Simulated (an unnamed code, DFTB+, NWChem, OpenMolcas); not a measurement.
# Loss of NH3: C4H11N → C4H8 + NH3

Species: C4H11N (butylamine) `CCCCN`, singlet; C4H8 (1-butene) `C=CCC`, singlet; NH3 (ammonia) `N`, singlet. 

Shapes, held fixed at every level: PBE0-D4/def2-TZVP. Flexible molecules stand in one conformer, not always the lowest. Programs: unnamed code, DFTB+ 25.1, NWChem 7.3.0, OpenMolcas 26.06. A level may come from different programs for different species; with the same settings they agree closely. Electronic energies: no zero-point or thermal term.

```
                             level                   kind  ΔE (kJ/mol)  less CCSD(T)/CBS estimate
                             DFTB2         semi-empirical        +78.8                      +20.7
                 PBE-D4/def2-TZVPP                    GGA        +64.7                       +6.6
B3LYP/6-31G* (spherical functions)          global hybrid        +72.2                      +14.1
                PBE0-D4/def2-TZVPP          global hybrid        +74.9                      +16.8
                 B2PLYP/def2-TZVPP          double hybrid        +49.2                       -8.9
                CCSD(T)/def2-TZVPP  coupled cluster or CI        +59.3                       +1.2
                   CCSD/def2-TZVPP  coupled cluster or CI        +59.3                       +1.2
              CCSD(T)/CBS estimate  coupled cluster or CI        +58.1                        0.0
```

The highest level, CCSD(T)/CBS estimate, gives ΔE = +58.1 kJ/mol; the levels span +49.2 to +78.8. The column of differences is taken from that level and isn't an error. No measured value is set beside it here. The CBS estimate extrapolates MP2 from def2-TZVPP and def2-QZVPP and adds CCSD(T) − MP2 in the triple-zeta set, cores frozen.

Cost (wall time): CCSD(T)/def2-TZVPP single point in the unnamed code (3 runs), 1.6 s to 2.9 min each on 2 to 4 threads. Each time covers all that its run computed. Some hosts were shared, and the unnamed code was a development build.
